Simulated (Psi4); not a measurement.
**CH4FSi (SMILES C[SiH]F) at UHSE06/aug-cc-pVDZ**

Aim: the vertical doublet–quartet gap of CH4FSi at UHSE06/aug-cc-pVDZ, from 2 runs. 

The results are computed with Psi4 1.11.

2 further runs of the same task are left out: 2 set aside as unsound or not needed. Runs told in other sessions of the task aren't counted.

## (1) Starting point

CH4FSi: 7 atoms, total charge 0, spin state doublet. SMILES: `C[SiH]F`. The coordinates come from a PBE0-D4/def2-TZVP relaxation.

Bond lengths: C1–Si2 1.864 Å, Si2–F3 1.609 Å, C1–H4 1.091 Å, C1–H5 1.093 Å, C1–H6 1.094 Å, Si2–H7 1.494 Å. Angles: C1–Si2–F3 108.7°, C1–Si2–H7 111.7°, F3–Si2–H7 106.7°, Si2–C1–H4 111.5°, Si2–C1–H5 109.9°, Si2–C1–H6 110.0°, H4–C1–H5 108.4°, H4–C1–H6 108.5°, H5–C1–H6 108.5°.

## (2) Energy and gradient at UHSE06/aug-cc-pVDZ

Input file ch4fsi.xyz:

```xyz
7
CH4FSi
C     -0.653500     0.389500    -0.298000
Si     0.917400    -0.594100    -0.104100
F      0.640700    -1.812800     0.909600
H     -1.444900    -0.207800    -0.754100
H     -0.470200     1.260900    -0.931700
H     -1.000700     0.738300     0.679600
H      2.011300     0.226000     0.498700
```

Input file calc.py:

```python
import psi4

psi4.set_memory('2200 MB')
psi4.set_num_threads(1)
psi4.set_output_file('run.log', False)

with open('ch4fsi.xyz') as f:
    atoms = ''.join(f.readlines()[2:])
m = psi4.geometry('0 2\n' + atoms + 'symmetry c1\nno_reorient\nno_com')

psi4.set_options({
    'basis': 'aug-cc-pVDZ',
    'reference': 'uks',
    'puream': True,
    'e_convergence': 1e-09,
    'd_convergence': 1e-08,
    'scf_type': 'pk',
    'dft_radial_points': 99,
    'dft_spherical_points': 590,
    'maxiter': 100,
})

e, wfn = psi4.gradient("hse06", return_wfn=True)
psi4.oeprop(wfn, "MAYER_INDICES", "WIBERG_LOWDIN_INDICES", "LOWDIN_CHARGES", title="HSE06")
print('gradient / Eh bohr^-1')
print(e.np.round(6))
print(f'energy = {wfn.energy():.10f} Eh')
```

Launch:

```sh
$ python calc.py
```

run.log:

```text
[-0.00678003 -0.0187102   0.01998383]
 [ 0.0052363   0.02328466 -0.01925157]
 [ 0.00312559  0.00224403  0.00177646]
 [-0.00066637 -0.0031699   0.00231219]
 [ 0.00119452 -0.00124315 -0.00376451]
 [-0.00328295 -0.00191526 -0.00158528]]

    h
    h
    h

    -----------------------------------------------------------------------

    Memory:     2.0 GiB
    Threads:    1
                ecpint, einsums, f̶o̶r̶t̶e̶, gauxc, gcp, g̶d̶m̶a̶, geometric, g̶p̶u̶_̶d̶f̶c̶c̶,
                i̶n̶t̶e̶g̶r̶a̶t̶o̶r̶x̶x̶, i̶p̶i̶, libefp, m̶d̶i̶, m̶p̶2̶d̶, m̶r̶c̶c̶, ooo,
                o̶p̶e̶n̶f̶e̶r̶m̶i̶o̶n̶p̶s̶i̶4̶, pcmsolver, p̶s̶i̶4̶f̶o̶c̶k̶c̶i̶, p̶s̶i̶x̶a̶s̶,
                p̶y̶e̶i̶n̶s̶u̶m̶s̶, r̶e̶s̶p̶, s̶i̶m̶i̶n̶t̶, s̶n̶s̶m̶p̶2̶,
                v̶2̶r̶d̶m̶_̶c̶a̶s̶s̶c̶f̶

gradient() will perform analytic gradient computation.

   => Loading Basis Set <=

    Name: AUG-CC-PVDZ
    Role: ORBITAL
    Keyword: BASIS

         ---------------------------------------------------------
                                   SCF
                              UKS Reference
                        1 Threads,   2098 MiB Core
         ---------------------------------------------------------

  ==> Geometry <==

    Molecular point group: c1
    Full point group: C1

    Geometry (in Angstrom), charge = 0, multiplicity = 2:

       Center              X                  Y                   Z               Mass
    ------------   -----------------  -----------------  -----------------  -----------------
         C           -0.653500000000     0.389500000000    -0.298000000000    12.000000000000
         SI           0.917400000000    -0.594100000000    -0.104100000000    27.976926534650
         F            0.640700000000    -1.812800000000     0.909600000000    18.998403162730
         H           -1.444900000000    -0.207800000000    -0.754100000000     1.007825032230
         H           -0.470200000000     1.260900000000    -0.931700000000     1.007825032230
         H           -1.000700000000     0.738300000000     0.679600000000     1.007825032230
         H            2.011300000000     0.226000000000     0.498700000000     1.007825032230

  Running in c1 symmetry.

  Rotational constants: A =      0.70466  B =      0.14094  C =      0.12443 [cm^-1]
  Rotational constants: A =  21125.29259  B =   4225.14435  C =   3730.18104 [MHz]
  Nuclear repulsion =  106.882451970993884

  Charge       = 0
  Multiplicity = 2
  Electrons    = 33
  Nalpha       = 17
  Nbeta        = 16

  ==> Algorithm <==

  SCF Algorithm Type is PK.
  DIIS enabled.
  MOM disabled.
  Fractional occupation disabled.
  Guess Type is SAD.
  Energy threshold   = 1.00e-09
  Density threshold  = 1.00e-08
  Integral threshold = 1.00e-12

  ==> Primary Basis <==

  Basis Set: AUG-CC-PVDZ
    Blend: AUG-CC-PVDZ
    Number of shells: 49
    Number of basis functions: 109
    Number of Cartesian functions: 115
    Spherical Harmonics?: true
    Max angular momentum: 2

  ==> DFT Potential <==

   => LibXC <=

    Version 7.1.2

   => Composite Functional: HSE06 <=

    HSE06 Hyb-GGA Exchange-Correlation Functional

    Deriv               =              1
    GGA                 =           TRUE
    Meta                =          FALSE

    Exchange Hybrid     =           TRUE
    MP2 Hybrid          =          FALSE

   => Exchange Functionals <=

    1.0000   short-range part of the PBE (default w=0 gives PBEh) [omega = 0.1100]
    -0.2500   short-range part of the PBE (default w=0 gives PBEh) [omega = 0.1100]

   => Exact (HF) Exchange <=

    -0.2500            HF,LR [omega = 0.1100]
    0.2500               HF

   => Correlation Functionals <=

    1.0000   Perdew, Burke & Ernzerhof

   => LibXC Density Thresholds  <==

    XC_HYB_GGA_XC_HSE06:  1.00E-15

   => Molecular Quadrature <=

    Radial Scheme          =       TREUTLER
    Pruning Scheme         =           NONE
    Nuclear Scheme         =       TREUTLER

    Blocking Scheme        =         OCTREE
    BS radius alpha        =              1
    Pruning alpha          =              1
    Radial Points          =             99
    Spherical Points       =            590
    Total Points           =         393596
    Total Blocks           =           2818
    Max Points             =            256
    Max Functions          =            109
    Weights Tolerance      =       1.00E-15

  ==> Integral Setup <==

  Using in-core PK algorithm.
   Calculation information:
      Number of atoms:                   7
      Number of AO shells:              49
      Number of primitives:            131
      Number of atomic orbitals:       115
      Number of basis functions:       109

      Integral cutoff                 1.00e-12
      Number of threads:                 1

  Performing in-core PK
  Using 53919030 doubles for integral storage.
  We computed 748717 shell quartets total.
  Whereas there are 750925 unique shell quartets.

  Computing range-separated integrals for PK
  We computed 748717 wK shell quartets total.
  Whereas there are 750925 wK unique shell quartets.

  ==> DiskJK: Disk-Based J/K Matrices <==

    J tasked:                  Yes
    K tasked:                  Yes
    wK tasked:                 Yes
    Omega:               1.100E-01
    Memory [MiB]:             1076
    Schwarz Cutoff:          1E-12

  Cached 33.4% of DFT collocation blocks in 0.376 [GiB].

  Minimum eigenvalue in the overlap matrix is 4.9653615409E-04.
  Reciprocal condition number of the overlap matrix is 5.1245801270E-05.
    Using symmetric orthogonalization.

  ==> Pre-Iterations <==

  SCF Guess: Superposition of Atomic Densities via on-the-fly atomic UHF (no occupation information).

[... 10 lines left out ...]
                        Total Energy        Delta E     RMS |[F,P]|
[... 1 line left out ...]
   @UKS iter SAD:  -429.04957360595233   -4.29050e+02   0.00000e+00
   @UKS iter   1:  -429.31103412784705   -2.61461e-01   7.38705e-03 DIIS/ADIIS
   @UKS iter   2:  -429.06401320994445    2.47021e-01   9.15715e-03 DIIS/ADIIS
   @UKS iter   3:  -429.62688110355089   -5.62868e-01   8.50774e-04 DIIS/ADIIS
   @UKS iter   4:  -429.62882820531684   -1.94710e-03   6.53615e-04 DIIS/ADIIS
   @UKS iter   5:  -429.63076274382433   -1.93454e-03   9.65995e-05 DIIS
   @UKS iter   6:  -429.63082776357447   -6.50198e-05   1.49840e-05 DIIS
   @UKS iter   7:  -429.63082958234344   -1.81877e-06   3.78678e-06 DIIS
   @UKS iter   8:  -429.63082972663261   -1.44289e-07   8.74936e-07 DIIS
   @UKS iter   9:  -429.63082974041538   -1.37828e-08   2.70289e-07 DIIS
   @UKS iter  10:  -429.63082973343847    6.97690e-09   8.62239e-08 DIIS
   @UKS iter  11:  -429.63082974033432   -6.89585e-09   2.44536e-08 DIIS
   @UKS iter  12:  -429.63082973422479    6.10953e-09   5.52194e-09 DIIS
   @UKS iter  13:  -429.63082973422564   -8.52651e-13   2.00866e-09 DIIS
  Energy and wave function converged.
[... 8 lines left out ...]
   @Spin Contamination Metric:   1.614838288E-03
   @S^2 Expected:                7.500000000E-01
   @S^2 Observed:                7.516148383E-01
   @S   Expected:                5.000000000E-01
   @S   Observed:                5.000000000E-01
[... 38 lines left out ...]
    Final Occupation by Irrep:
[... 6 lines left out ...]
  @UKS Final Energy:  -429.63082973422564
[... 3 lines left out ...]
    Nuclear Repulsion Energy =            106.8824519709938841
    One-Electron Energy =                -806.4807351290335191
    Two-Electron Energy =                 299.2945574542775944
    DFT Exchange-Correlation Energy =     -29.3271040304636053
    Empirical Dispersion Energy =           0.0000000000000000
    VV10 Nonlocal Energy =                  0.0000000000000000
    Total Energy =                       -429.6308297342256424
[... 23 lines left out ...]
 Dipole X            :        -26.2982276           26.0487408           -0.2494868
 Dipole Y            :         38.9123022          -38.3202443            0.5920579
 Dipole Z            :         -8.6877815            8.3781008           -0.3096807
[... 99 lines left out ...]
    Weights Tolerance      =       1.00E-15
[... 45 lines left out ...]
                 6                   7

    1     0.95633950619855     0.03065688317140
    2    -0.01113689741130     0.90846442162138
    3     0.01437843913240     0.01164102835237
    4    -0.03249636402355     0.00125341481687
    5    -0.04550845322498     0.00423986670041
    6     0.00000000000000     0.00816059646459
    7     0.00816059646459     0.00000000000000

  Alpha Contribution:
  Irrep: 1 Size: 7 x 7

                 1                   2                   3                   4                   5

    1     0.00000000000000     0.47324090288795    -0.00000363607677     0.48395552881769     0.48614498845044
    2     0.47324090288795     0.00000000000000     0.19299799219861    -0.03771900783439    -0.02407782931775
    3    -0.00000363607677     0.19299799219861     0.00000000000000     0.00665187903169    -0.00057452502443
    4     0.48395552881769    -0.03771900783439     0.00665187903169     0.00000000000000    -0.02123852055066
    5     0.48614498845044    -0.02407782931775    -0.00057452502443    -0.02123852055066     0.00000000000000
    6     0.47647709964359    -0.01192193334111     0.00799999964004    -0.01827124034234    -0.02334190842702
    7     0.01173124394980     0.46238922441481     0.00726596291777     0.00107135572393     0.00132312874950

                 6                   7

    1     0.47647709964359     0.01173124394980
    2    -0.01192193334111     0.46238922441481
    3     0.00799999964004     0.00726596291777
    4    -0.01827124034234     0.00107135572393
    5    -0.02334190842702     0.00132312874950
    6     0.00000000000000     0.00186357899604
    7     0.00186357899604     0.00000000000000

  Beta Contribution:
  Irrep: 1 Size: 7 x 7

                 1                   2                   3                   4                   5

    1     0.00000000000000     0.47145736985150    -0.00118469795952     0.48075128339008     0.48983338627754
    2     0.47145736985150     0.00000000000000     0.28514088040777    -0.03742398854286    -0.03239931289720
    3    -0.00118469795952     0.28514088040777     0.00000000000000     0.00795252416462     0.00157130058853
    4     0.48075128339008    -0.03742398854286     0.00795252416462     0.00000000000000    -0.02235641810058
    5     0.48983338627754    -0.03239931289720     0.00157130058853    -0.02235641810058     0.00000000000000
    6     0.47986240655496     0.00078503592981     0.00637843949236    -0.01422512368121    -0.02216654479796
    7     0.01892563922159     0.44607519720656     0.00437506543460     0.00018205909294     0.00291673795091

                 6                   7

    1     0.47986240655496     0.01892563922159
    2     0.00078503592981     0.44607519720656
    3     0.00637843949236     0.00437506543460
    4    -0.01422512368121     0.00018205909294
    5    -0.02216654479796     0.00291673795091
    6     0.00000000000000     0.00629701746855
    7     0.00629701746855     0.00000000000000

  Atomic Valences:

 #  #
 Irrep: 1
      1:    3.871191515008853
      2:    2.188544530963701
      3:    0.518571184815261
      4:    0.829330331168909
      5:    0.835634482901301
      6:    0.889736827135714
      7:    0.964416211127013

  Wiberg Bond Indices using Orthogonal Lowdin Orbitals:

  Total Bond Index:
  Irrep: 1 Size: 7 x 7

                 1                   2                   3                   4                   5

    1     0.00000000000000     1.22484335728058     0.15695128694603     0.98720093173648     0.98851176647354
    2     1.22484335728058     0.00000000000000     1.61138222893593     0.18568420282088     0.18441383638324
    3     0.15695128694603     1.61138222893593     0.00000000000000     0.01303168741466     0.01482492951060
    4     0.98720093173648     0.18568420282088     0.01303168741466     0.00000000000000     0.17820534240987
    5     0.98851176647354     0.18441383638324     0.01482492951060     0.17820534240987     0.00000000000000
    6     0.97844742257869     0.18936087073820     0.01528984712465     0.17648804234545     0.17633126202370
    7     0.16700143674631     1.01559847860867     0.12539786181977     0.01542080638448     0.01469356228693

                 6                   7

    1     0.97844742257869     0.16700143674631
    2     0.18936087073820     1.01559847860867
    3     0.01528984712465     0.12539786181977
    4     0.17648804234545     0.01542080638448
    5     0.17633126202370     0.01469356228693
    6     0.00000000000000     0.01520514609790
    7     0.01520514609790     0.00000000000000

  Alpha Contribution:
  Irrep: 1 Size: 7 x 7

                 1                   2                   3                   4                   5

    1     0.00000000000000     0.67804845923810     0.07917688081791     0.49381519968904     0.49433838562544
    2     0.67804845923810     0.00000000000000     0.82256992341167     0.09657664812904     0.09515076383483
    3     0.07917688081791     0.82256992341167     0.00000000000000     0.00670034197676     0.00768869086526
    4     0.49381519968904     0.09657664812904     0.00670034197676     0.00000000000000     0.08873137822992
    5     0.49433838562544     0.09515076383483     0.00768869086526     0.08873137822992     0.00000000000000
    6     0.49934628125871     0.09850941414744     0.00718226612717     0.08859052269900     0.08861425920441
    7     0.08797419694283     0.56470444668662     0.06382050569065     0.00811308488477     0.00691771989925

                 6                   7

    1     0.49934628125871     0.08797419694283
    2     0.09850941414744     0.56470444668662
    3     0.00718226612717     0.06382050569065
    4     0.08859052269900     0.00811308488477
    5     0.08861425920441     0.00691771989925
    6     0.00000000000000     0.00782069456167
    7     0.00782069456167     0.00000000000000

  Beta Contribution:
  Irrep: 1 Size: 7 x 7

                 1                   2                   3                   4                   5

    1     0.00000000000000     0.54679489804248     0.07777440612811     0.49338573204744     0.49417338084810
    2     0.54679489804248     0.00000000000000     0.78881230552426     0.08910755469184     0.08926307254841
    3     0.07777440612811     0.78881230552426     0.00000000000000     0.00633134543789     0.00713623864534
    4     0.49338573204744     0.08910755469184     0.00633134543789     0.00000000000000     0.08947396417995
    5     0.49417338084810     0.08926307254841     0.00713623864534     0.08947396417995     0.00000000000000
    6     0.47910114131998     0.09085145659076     0.00810758099748     0.08789751964645     0.08771700281930
    7     0.07902723980349     0.45089403192205     0.06157735612912     0.00730772149972     0.00777584238768

                 6                   7

    1     0.47910114131998     0.07902723980349
    2     0.09085145659076     0.45089403192205
    3     0.00810758099748     0.06157735612912
    4     0.08789751964645     0.00730772149972
    5     0.08771700281930     0.00777584238768
    6     0.00000000000000     0.00738445153623
    7     0.00738445153623     0.00000000000000

  Atomic Valences:

 #  #
 Irrep: 1
      1:    4.502956201761631
      2:    4.411282974767500
      3:    1.936877841751646
      4:    1.556031013111810
      5:    1.556980699087873
      6:    1.551122590908594
      7:    1.353317291944063
```

On the terminal:

```text
gradient / Eh bohr^-1
[[ 0.001202 -0.000488  0.000574]
 [-0.00678  -0.01871   0.019984]
 [ 0.005236  0.023285 -0.019252]
 [ 0.003126  0.002244  0.001776]
 [-0.000666 -0.00317   0.002312]
 [ 0.001195 -0.001243 -0.003765]
 [-0.003283 -0.001915 -0.001585]]
energy = -429.6308297342 Eh
```

It took 96 s on 1 thread of Intel Xeon Platinum 8488C (Sapphire Rapids), shared host; peak memory 1.1 GiB.

(Part 1 of 2 ends here.)
